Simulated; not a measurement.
What does this script print? It uses an electronic-structure code through its Python package.

`md_c2h4n2.py`:
```python
"""Molecular dynamics of one C2H4N2 molecule."""

import dft
import numpy as np


def main() -> None:
    geometry_ang = [
        ("C", (-0.5367, 0.4989, -0.7441)),
        ("N", (0.6336, 0.8258, -0.5726)),
        ("C", (0.6542, -0.0734, 0.5389)),
        ("N", (-0.6078, -0.2949, 0.28)),
        ("H", (-1.3953, 0.7469, -1.4806)),
        ("H", (1.3221, -0.9367, 0.4092)),
        ("H", (0.8939, 0.4067, 1.5215)),
        ("H", (-0.8718, -1.2305, -0.0081)),
    ]
    system = dft.Crystal.molecule()
    for symbol, xyz in geometry_ang:
        system = system.atom(symbol, xyz)

    model = system.calculation()
    model = model.basis(gaussian="6-31G*")
    model = model.functional("PBE")
    symbols = [site.symbol for site in system.cartesian_sites]
    start = np.array([site.position_ang for site in system.cartesian_sites], dtype=float)
    data = model.relax(force_tolerance=0.02).run().report
    end = np.array(data["positions_ang"])
    minimum = dft.Crystal.molecule()
    for symbol, place in zip(symbols, end):
        minimum = minimum.atom(symbol, place.tolist())

    # dynamics from the relaxed geometry
    model = (
        minimum.calculation()
        .basis(gaussian="6-31G*")
        .functional("PBE")
        .md("nve", timestep=0.5, steps=40, temperature=800, initial_velocities="maxwell_boltzmann", seed=48)
    )
    frames = []
    out = model.session().plan().execute(on_event=lambda e: frames.append(e["data"]) if e["event"] == "md_step" else None)
    print("t (fs)   E_pot (eV)      E_kin (eV)   T (K)   d(0-1) (A)")
    for f in frames[::2]:
        xyz = np.array(f["positions_ang"])
        print(f"{f['time_fs']:6.2f} {f['lagrangian_ev']:14.5f} {f['e_kin_ev']:10.5f} {f['temperature_k']:8.1f} {np.linalg.norm(xyz[0] - xyz[1]):9.4f}")
    kept = np.array([f["conserved_ev"] for f in frames])
    print(f"conserved energy moves by at most {1000 * np.ptp(kept):.3f} meV")


if __name__ == "__main__":
    main()
```

```console
$ python md_c2h4n2.py
t (fs)   E_pot (eV)      E_kin (eV)   T (K)   d(0-1) (A)
  0.00    -5111.09051    0.62045    800.0    1.3085
  1.00    -5111.03048    0.56116    723.6    1.3011
  2.00    -5110.90924    0.44218    570.1    1.2935
  3.00    -5110.85143    0.38435    495.6    1.2859
  4.00    -5110.85810    0.38917    501.8    1.2789
  5.00    -5110.82762    0.35846    462.2    1.2737
  6.00    -5110.73517    0.26709    344.4    1.2716
  7.00    -5110.63790    0.17086    220.3    1.2730
  8.00    -5110.59713    0.13038    168.1    1.2781
  9.00    -5110.63100    0.16364    211.0    1.2863
 10.00    -5110.70180    0.23323    300.7    1.2966
 11.00    -5110.73877    0.26933    347.3    1.3078
 12.00    -5110.69925    0.23066    297.4    1.3184
 13.00    -5110.64062    0.17393    224.3    1.3268
 14.00    -5110.66558    0.19838    255.8    1.3320
 15.00    -5110.74794    0.27886    359.6    1.3337
 16.00    -5110.78191    0.31267    403.2    1.3326
 17.00    -5110.74776    0.27961    360.5    1.3296
 18.00    -5110.70337    0.23617    304.5    1.3254
 19.00    -5110.70591    0.23891    308.1    1.3209
 20.00    -5110.76762    0.29995    386.7    1.3164
conserved energy moves by at most 3.521 meV
```

Caveats:
- Total energies depend on the basis set; only differences at equal settings carry meaning.
- The trajectory is only some femtoseconds long, so its temperature is not equilibrated; where the script doesn't relax first, it starts from a rough generated geometry.
- The temperature counts the internal degrees of freedom alone.
- Run time: 83 s on 1 thread of Arm Neoverse V1, on a shared host, peak memory 0.2 GiB.
